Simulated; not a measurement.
Molecule: C$_{5}$H$_{9}$O (charge 0, doublet). It need not be the lowest isomer of its formula. 
Geometry from a B3LYP-D3(BJ)/def2-TZVP optimisation:
SMILES: C(C[C]=O)CC
```xyz
15

C     -2.7925    -0.2900    -0.3229
C     -1.3812    -0.6093    -0.8083
C     -0.3010     0.0348     0.0572
C      1.1098    -0.2894    -0.4351
C      2.2218     0.3236     0.3862
O      2.1375     1.0087     1.3426
H     -2.9455    -0.6449     0.6988
H     -3.5465    -0.7605    -0.9561
H     -2.9753     0.7869    -0.3294
H     -1.2350    -1.6943    -0.8225
H     -1.2646    -0.2725    -1.8436
H     -0.4049    -0.2998     1.0926
H     -0.4345     1.1196     0.0733
H      1.2968    -1.3677    -0.4506
H      1.2674     0.0452    -1.4652
```
Charge 0, spin multiplicity 2.


Wanted: enthalpy of formation at 298 K (from the atomisation energy, B3LYP-D3(BJ)/def2-TZVP harmonic zero-point and thermal terms from the program, and the atoms' enthalpies of formation in the G2/97 table; no spin-orbit terms, and no core term in the frozen-core levels), in kJ/mol. Correlated levels leave the core frozen unless marked. UHF or UKS for open shells. Spin-orbit coupling is left out. Non-relativistic. The coupled-cluster limit lacks core correlation, which all-electron functionals hold. CBS marks a two-point X^-3 extrapolation of the correlation energy; Hartree-Fock from the larger set. The bracket is a focal-point correction in the basis named.

```json
[
 {"level": "HF/STO-3G", "program": "unnamed code", "enthalpy of formation at 298 K (kJ/mol)": "622.7"},
 {"level": "SVWN5/def2-TZVPD", "program": "unnamed code", "enthalpy of formation at 298 K (kJ/mol)": "-959.5"},
 {"level": "revPBE-D3(BJ)/def2-TZVPD", "program": "unnamed code + dftd3", "enthalpy of formation at 298 K (kJ/mol)": "-69.5"},
 {"level": "revPBE/def2-TZVPD", "program": "unnamed code", "enthalpy of formation at 298 K (kJ/mol)": "5.8"}
]
```

Question: Estimate the value at RI-MP2/CBS(cc-pVTZ,cc-pVQZ)+[CCSD(T)-MP2]/cc-pVTZ as computed with an electronic-structure code.

Answer: -65.5 kJ/mol
